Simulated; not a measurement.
in.yaml

```yaml
crystal:
  periodic: [false, false, false]
  atoms:
    - {symbol: Ga, position_ang: [0.000000, -0.021278, -0.001663]}
    - {symbol: H, position_ang: [0.000000, 0.702095, -1.266408]}
    - {symbol: H, position_ang: [0.000000, 0.769796, 1.381449]}
basis:
  gaussian: {orbitals: aug-cc-pVDZ}
magnetization: {spin_polarized: false, initial_magnetization: 1}
correlation: {method: sc_nevpt2, electrons: outside_noble_gas, active_space: {window: {electrons: 3, orbitals: 3}}}
```

```sh
$ dft run in.yaml --threads 1 --pin off --events-out ev --progress --plain --max-ram 2393MiB
```

(1) Roughly how long does this take on 1 thread of AMD EPYC 9R45, shared host, and how much host memory?

```
576 factors; integrals over basis functions are off by at most 4.9e-4 eV
mean field evaluation 1: about -52362.8237 eV, gradient 7.1e0 eV
mean field evaluation 2: about -52362.8249 eV, gradient 7.1e0 eV
mean field evaluation 4: about -52363.4311 eV, gradient 6.2e-1 eV
mean field evaluation 8: about -52363.4359 eV, gradient 2.7e-4 eV
mean field -52363.43589805 eV, -1924.3207760416 hartree, gradient 2.0e-6 eV, S^2 0.750000; 0 other end points of the search recorded, 0 dependent functions left out
reference -52363.43589805 eV, -1924.3207760416 hartree; 17, 16 occupied and 37, 38 virtual orbitals, 576 factors
state -52363.82697295 eV, -1924.3351477792 hartree
state -52363.82697295 eV, -1924.3351477792 hartree; corrected -52365.04409413 eV, -1924.3798761575 hartree
Total energy: -52365.04409413 eV, -1924.3798761575 hartree
```

Natural occupations: 1.9766 1.0011 0.0223.

For the same geometry and basis full CI lies 543.1 meV lower.

Answers

(1) 1.4 s wall and 0.12 GiB.
